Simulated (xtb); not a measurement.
ClNa, triplet, at the geometry of the source list (GFN-xTB shapes and energies of metal compounds can be far from the true ones) (a higher spin typed on purpose: for a closed-shell molecule this is an excited state); xtb with GFN0-xTB.

xtb was given this input:
```
$ xtb mol.xyz --gfn 0 --uhf 2 --json

# file mol.xyz
2

Na    -0.68920000    -0.60870000    -0.64730000
Cl     0.68920000     0.60870000     0.64730000
```

Question: Write the output that xtb gives for this input, abridged.

Answer: 
```
   ID    Z sym.   atoms
    1   11 Na     1
    2   17 Cl     2

           -------------------------------------------------
          |                Calculation Setup                |
           -------------------------------------------------

           -------------------------------------------------
          |                 G F N 0 - x T B                 |
           -------------------------------------------------

          ...................................................
          :                      SETUP                      :
          :.................................................:
          :  # basis functions                  14          :
          :  # atomic orbitals                  13          :
          :  # shells                            5          :
          :  # electrons                         8          :
          :  electronic temp.          300.0000000     K    :
          :  accuracy                    1.0000000          :
          :  -> integral cutoff          0.2500000E+02      :
          :  -> integral neglect         0.1000000E-07      :
          ...................................................

         :::::::::::::::::::::::::::::::::::::::::::::::::::::
         ::                     SUMMARY                     ::
         :::::::::::::::::::::::::::::::::::::::::::::::::::::
         :: total energy              -4.583225745967 Eh    ::
         :: gradient norm              0.015478520773 Eh/a0 ::
         :: HOMO-LUMO gap              5.715451865938 eV    ::
         ::.................................................::
         :: H0 energy                 -4.425398026055 Eh    ::
         :: repulsion energy           0.003371237515 Eh    ::
         :: electrostat energy        -0.161097635192 Eh    ::
         :: -> Gsolv                   0.000000000000 Eh    ::
         ::    -> Gsasa                0.000000000000 Eh    ::
         ::    -> Gshift               0.000000000000 Eh    ::
         :: dispersion energy         -0.000101322236 Eh    ::
         :: short-range corr.          0.000000000000 Eh    ::
         :: add. restraining           0.000000000000 Eh    ::
         :: total charge               0.000000000000 e     ::
         :::::::::::::::::::::::::::::::::::::::::::::::::::::

           -------------------------------------------------
          |                Property Printout                |
           -------------------------------------------------

    * Orbital Energies and Occupations

         #    Occupation            Energy/Eh            Energy/eV
      -------------------------------------------------------------
         1        2.0000           -0.9719706             -26.4487
         2        1.7052           -0.4412263             -12.0064
         3        1.6474           -0.4409750             -11.9995
         4        1.6474           -0.4409750             -11.9995
         5        1.0000           -0.2743440              -7.4653 (HOMO)
         6                         -0.0643051              -1.7498 (LUMO)
         7                         -0.0643051              -1.7498
         8                         -0.0576703              -1.5693
         9                         -0.0576703              -1.5693
        10                         -0.0576176              -1.5679
        11                         -0.0552373              -1.5031
        12                         -0.0552373              -1.5031
        13                          0.1102111               2.9990
      -------------------------------------------------------------
                  HL-Gap            0.2100390 Eh            5.7155 eV
             Fermi-level            0.0000000 Eh            0.0000 eV

     #   Z          covCN         q      C6AA      α(0)
     1  11 Na       0.688     0.572   132.977    38.235
     2  17 Cl       0.688    -0.572   115.783    16.444

 Mol. C6AA /au·bohr⁶  :        426.114502
 Mol. C8AA /au·bohr⁸  :      35201.817903
 Mol. α(0) /au        :         54.678695

Wiberg/Mayer (AO) data.
largest (>0.10) Wiberg bond orders for each atom

 ---------------------------------------------------------------------------
     #   Z sym  total        # sym  WBO       # sym  WBO       # sym  WBO
 ---------------------------------------------------------------------------
     1  11 Na   0.114 --     2 Cl   0.114
     2  17 Cl   0.114 --     1 Na   0.114
 ---------------------------------------------------------------------------

 dipole moment from electron density (au)
     X       Y       Z
   1.1265   0.9949   1.0580  total (Debye):    4.672

           -------------------------------------------------
          | TOTAL ENERGY               -4.583225745967 Eh   |
          | GRADIENT NORM               0.015478520773 Eh/α |
          | HOMO-LUMO GAP               5.715451865938 eV   |
           -------------------------------------------------

normal termination of xtb
```
